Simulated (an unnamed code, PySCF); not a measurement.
System: (2S)-2-chlorohexane, C₆H₁₃Cl, charge 0, multiplicity 1. SMILES: CCCC[C@H](C)Cl
Geometry from a B3LYP-D3(BJ)/def2-TZVP (unnamed code) optimisation:
```
C
H 1 1.0940
H 1 1.0965 2 106.49
C 1 1.5195 2 108.78 3 -114.69
H 4 1.0898 1 110.16 2 -173.89
C 4 1.5158 5 110.49 1 126.03
H 6 1.0891 4 111.24 5 56.68
H 6 1.0907 7 108.47 4 -121.98
H 6 1.0930 7 108.50 8 -117.56
C 1 1.5243 2 110.17 3 118.32
H 10 1.0925 1 109.34 2 63.83
H 10 1.0959 11 106.32 1 -117.85
C 10 1.5267 11 109.50 12 -118.01
H 13 1.0948 10 109.09 11 -64.08
H 13 1.0951 14 106.12 10 117.79
C 13 1.5258 14 109.53 15 118.18
H 16 1.0914 13 111.49 14 -58.07
H 16 1.0925 17 107.80 13 -122.08
H 16 1.0927 17 107.76 18 -115.80
Cl 4 1.8309 5 103.75 1 -117.68
```
Charge 0, spin multiplicity 1.


Wanted: enthalpy of formation at 298 K (from the atomisation energy, B3LYP-D3(BJ)/def2-TZVP harmonic zero-point and thermal terms from PySCF, and the atoms' enthalpies of formation in the G2/97 table; no spin-orbit terms, and no core term in the frozen-core levels), in kcal/mol. Valence correlation only, unless marked. UHF or UKS for open shells. Spin-orbit coupling is left out. Non-relativistic. The coupled-cluster limit lacks core correlation, which all-electron functionals hold. Basis-set limits of correlation are two-point, X^-3; Hartree-Fock from the larger set. The bracket is a focal-point correction in the basis named.

Measured: -48.8 kcal/mol (CRC Handbook, as tabulated in the package chemicals); it holds spin-orbit and relativistic effects, and any other conformers, which these rows lack, and core correlation, which the frozen-core levels lack. This is an older compilation, not checked against later work.

| level | program | enthalpy of formation at 298 K (kcal/mol) | error against measurement |
|---|---|---|---|
| B2PLYP/def2-TZVPD | unnamed code | -22.8 | 26.0 |
| SCS-MP2/aug-cc-pV(T+d)Z | unnamed code | -30.0 | 18.8 |
| SCS-MP2/cc-pV(T+d)Z | unnamed code | -20.7 | 28.1 |
| CCSD/6-31G | unnamed code | 198.5 | 247.3 |
| CCSD(T)/6-31G | unnamed code | 189.9 | 238.7 |
| CCSD(T)/aug-cc-pV(D+d)Z | unnamed code | 58.5 | 107.3 |
| RI-MP2/CBS(aug-cc-pV(T+d)Z,aug-cc-pV(Q+d)Z)+[CCSD(T)-MP2]/aug-cc-pV(T+d)Z | unnamed code | -49.5 | -0.7 |
